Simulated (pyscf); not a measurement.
Single points on ωB97X-D3(BJ)/def2-SVP structures (PySCF, gas phase).

SMILES: C(CF)C
```xyz
11

C     -1.5623    -0.3840    -2.2256
C     -0.8830    -1.0011    -1.0053
C      0.1404    -0.0683    -0.3855
F      0.7415    -0.6703     0.7018
H     -2.3064    -1.0714    -2.6553
H     -2.0850     0.5514    -1.9657
H     -0.8312    -0.1485    -3.0167
H     -0.3745    -1.9405    -1.2798
H     -1.6299    -1.2601    -0.2364
H     -0.3363     0.8689    -0.0447
H      0.9271     0.1940    -1.1163
```
Charge 0, spin multiplicity 1.

What is the homolytic dissociation enthalpy (298 K, ωB97M-D3(BJ)/def2-TZVP) of the C–H bond of H₃C–CH₂–CH₂–F (SMILES CCCF), to •H₂C–CH₂–CH₂–F + H•?

C–H to •H₂C–CH₂–CH₂–F + H•: 422.7 kJ/mol. The 7 functionals that were run give +400.0 (r²SCAN) to +422.7 kJ/mol (ωB97M-D3(BJ)/def2-TZVP). •H₂C–CH₂–CH₂–F lies 39.9 kJ/mol over its isomer H₃C–C•(CH₃)–F (electronic energy, ωB97M-D3(BJ)/def2-TZVP).
